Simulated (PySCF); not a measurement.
# One shape, several levels: doublet SiH2F

We compute a comparison of 4 runs (UB3LYP/STO-3G, USVWN5/STO-3G, UMP2/STO-3G, NEVPT2(3,3)/STO-3G) of doublet SiH2F. The job is set up through a Python script.

The calculation is run with PySCF 2.14.0.

9 further runs of the same task are left out: 9 set aside as unsound or not needed.

### Step 1. The structure to begin with

SiH2F has 4 atoms, charge 0, and is taken as a doublet. SMILES of the parent species: `F[SiH2-]`. The shape is that of a GFN2-xTB optimisation. That shape belongs to the parent species and isn't relaxed for this state.

Bond lengths: F1–Si2 1.722 Å, Si2–H3 1.529 Å, Si2–H4 1.529 Å. Angles: F1–Si2–H3 96.1°, F1–Si2–H4 96.1°, H3–Si2–H4 99.3°.

### Step 2. The energy at UB3LYP/STO-3G (run 1)

job.py

```python
from pyscf import gto, dft

mol = gto.M(
    atom='''
F      2.313459     1.305517    -0.725409
Si    -0.215448    -0.739998    -0.831612
H     -2.240006     1.244063    -0.270760
H      0.141994    -1.809583     1.827762
''',
    max_memory=1860,
    spin=1,
    basis='sto-3g',
    verbose=3,
    unit='bohr',
    charge=0,
)

ks = dft.UKS(mol)
ks.xc = 'b3lyp'
ks.grids.level = 5
ks.conv_tol = 1e-10
ks.kernel()
if not ks.converged:
    ks = ks.newton().run(ks.mo_coeff, ks.mo_occ)

e_final = ks.e_tot
print('E(%s) = %.9f' % ('B3LYP', e_final))
```

The run is started by

```bash
OMP_NUM_THREADS=1 python job.py
```

The log of the run:

```text
converged SCF energy = -385.651290202678  <S^2> = 0.75165194  2S+1 = 2.0016513
E(B3LYP) = -385.651290203
```

Wall time 3.3 s (1 thread of Arm Neoverse V2, shared host); peak memory 0.2 GiB.

### Step 3. A single-point energy at USVWN5/STO-3G (run 2)

run.py

```python
from pyscf import gto, dft

mol = gto.M(
    atom='F 1.224230 0.690850 -0.383870; Si -0.114010 -0.391590 -0.440070; H -1.185360 0.658330 -0.143280; H 0.075140 -0.957590 0.967210',
    spin=1,
    verbose=3,
    max_memory=1860,
    basis='sto-3g',
)

calc0 = dft.UKS(mol)
calc0.xc = 'svwn'
calc0.grids.level = 5
calc0.conv_tol = 1e-10
calc0.kernel()
if not calc0.converged:
    calc0 = calc0.newton().run(calc0.mo_coeff, calc0.mo_occ)

etot = calc0.e_tot
print('E = %.10f Eh' % etot)
```

The run is started by

```bash
OMP_NUM_THREADS=1 python run.py
```

The log of the run:

```text
converged SCF energy = -383.788466123235  <S^2> = 0.75021579  2S+1 = 2.0002158
E = -383.7884661232 Eh
```

Wall time 1.7 s (1 thread of Arm Neoverse V2, shared host); peak memory 0.14 GiB.

Run 3 isn't shown in full; the table further down has it.

### Step 4. The energy at NEVPT2(3,3)/STO-3G (run 4)

run.py

```python
import numpy
from pyscf import gto, scf, mp, mcscf, mrpt

mol = gto.Mole()
mol.atom = '''
F      2.313459     1.305517    -0.725409
Si    -0.215448    -0.739998    -0.831612
H     -2.240006     1.244063    -0.270760
H      0.141994    -1.809583     1.827762
'''
mol.max_memory = 1860
mol.unit = 'bohr'
mol.spin = 1
mol.verbose = 3
mol.basis = 'sto-3g'
mol.build()

mf = mol.ROHF()
mf.conv_tol = 1e-10
mf.kernel()
if not mf.converged:
    mf = mf.newton().run(mf.mo_coeff, mf.mo_occ)

pt = mp.MP2(scf.addons.convert_to_uhf(mf)).run()
noons, natorbs = mcscf.addons.make_natural_orbitals(pt)
print('natural occupations', numpy.round(noons[:40], 4))
cas = mcscf.CASSCF(mf, 3, 3)
cas.fix_spin_(ss=0.75)
cas.natorb = True
cas.kernel(natorbs)
e_pt2 = mrpt.NEVPT(cas).kernel()
etot = cas.e_tot + e_pt2
print('E(%s) = %.9f' % ('NEVPT2', etot))
```

The run is started by

```bash
OMP_NUM_THREADS=1 python run.py
```

The log of the run:

```text
converged SCF energy = -384.727984605878
E(UMP2) = -384.782876140524  E_corr = -0.0548915346457339
E(SCS-UMP2) = -384.78892345157  E_corr = -0.0609388456918715
natural occupations [2.     2.     2.     1.9998 1.9998 1.9998 1.9995 1.9976 1.9952 1.991
 1.9847 1.9774 1.0053 0.0223 0.0146 0.0129]
CASSCF energy = -384.751342682458
CASCI E = -384.751342682458  E(CI) = -2.57232820222401  S^2 = 0.7500000
Sr    (-1)',   E = -0.00004587141042
Si    (+1)',   E = -0.00391240799006
Sijrs (0)  ,   E = -0.01805958231799
Sijr  (+1) ,   E = -0.00497602403436
Srsi  (-1) ,   E = -0.00282851413901
Srs   (-2) ,   E = -0.00041307942223
Sij   (+2) ,   E = -0.00153730470977
Sir   (0)' ,   E = -0.00542070742711
Nevpt2 Energy = -0.037193491450950
E(NEVPT2) = -384.788536174
```

It took 0.72 s on 1 thread of Arm Neoverse V2, shared host; peak memory 0.12 GiB.

### Step 5. Overview of the runs

```
run               level  integration grid  frozen core orbitals  energy (Eh)  dipole moment (D) of the reference  HOMO energy (eV)  LUMO energy (eV)  wall time
  1       UB3LYP/STO-3G                 5                     –  -385.651290                                1.13             -3.58             -0.36      3.3 s
  2       USVWN5/STO-3G                 5                     –  -383.788466                                0.70             -2.03             -0.95      1.7 s
  3         UMP2/STO-3G                 –                     6  -384.780899                                2.32             -7.81              4.31      0.6 s
  4  NEVPT2(3,3)/STO-3G                 –                     –  -384.788536                                2.35                 –                 –     0.72 s
```

### Step 6. Outcome

| quantity | value |
| --- | --- |
| run 4: total energy | -384.78854 Eh |
| run 4: dipole moment (Hartree–Fock density) | 2.35 D |

What this shows: Totals of different functionals can't be ranked against each other. In runs 1, 2, 3, 4 the basis is minimal, so the values are rough. All runs together took 6.3 s, the longest 3.3 s.
